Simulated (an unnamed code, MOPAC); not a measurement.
Process, species as SMILES: NC=O -> O=C[NH-] + H+

Wanted: gas-phase deprotonation energy (enthalpy at 298 K), in kcal/mol, to the anion whose N–H bond points away from the oxygen (anti to C=O). The rotamer with N–H on the oxygen's side is not treated here and may lie lower, so these values need not be the acidity to the most stable anion. Set-up: spin-orbit terms left out; valence correlation only; no dispersion term unless named; six Cartesian d functions in 6-31G* and its kin unless marked 5d; non-relativistic. CBS(X,Y): correlation extrapolated as X^-3; Hartree-Fock from the larger set. [CCSD(T)-MP2]/basis is that difference in the basis named. Ab initio and DFT rows: single points at B3LYP-D3(BJ) geometries (unnamed code), with unscaled harmonic terms from B3LYP/6-31G* at its own minima. Semi-empirical rows: MOPAC heats of formation at their own minima for 298 K, the proton's as measured. Sets without +, aug- or the D of def2-TZVPD hold no diffuse functions, which anions need.

| species | coefficient | E at B3LYP/6-31G* (unnamed code), Eh | E at PBE/def2-TZVPD (unnamed code), Eh | H(298 K) - E, kcal/mol | heat of formation at AM1 (MOPAC), kcal/mol |
|---|---|---|---|---|---|
| NC=O | -1 | -169.88868 | -169.77916 | 31.50 | -44.79 |
| [NH-]C=O | +1 | -169.27433 | -169.19284 | 22.61 | -37.54 |
| H+ | +1 | 0.00000 | 0.00000 | 1.48 | 365.69 |

Coupled cluster (unnamed code) is a level with limits of its own, used here on species with T1 under 0.025 (0.045 for open shells) and stable references: RI-MP2/CBS(aug-cc-pVTZ,aug-cc-pVQZ)+[CCSD(T)-MP2]/aug-cc-pVTZ. Value to compare with, RI-MP2/CBS(aug-cc-pVTZ,aug-cc-pVQZ)+[CCSD(T)-MP2]/aug-cc-pVTZ (unnamed code): 363.2 kcal/mol. 1 Eh = 627.5095 kcal/mol.

### Question
Compute it at each level from the table, and compare with RI-MP2/CBS(aug-cc-pVTZ,aug-cc-pVQZ)+[CCSD(T)-MP2]/aug-cc-pVTZ (unnamed code).

### Answer

- B3LYP/6-31G*: the sum of coefficient times E is 0.61435 Eh, or 385.51 kcal/mol; the thermal terms add -7.41. Result: 378.1 kcal/mol. Its difference against RI-MP2/CBS(aug-cc-pVTZ,aug-cc-pVQZ)+[CCSD(T)-MP2]/aug-cc-pVTZ (unnamed code) is 14.9 kcal/mol.
- PBE/def2-TZVPD: the sum of coefficient times E is 0.58632 Eh, or 367.92 kcal/mol; the thermal terms add -7.41. Result: 360.5 kcal/mol. Its difference against RI-MP2/CBS(aug-cc-pVTZ,aug-cc-pVQZ)+[CCSD(T)-MP2]/aug-cc-pVTZ (unnamed code) is -2.7 kcal/mol.
- AM1: the sum of coefficient times heat of formation is 372.94 kcal/mol; it needs no thermal term. Its difference against RI-MP2/CBS(aug-cc-pVTZ,aug-cc-pVQZ)+[CCSD(T)-MP2]/aug-cc-pVTZ (unnamed code) is 9.7 kcal/mol.
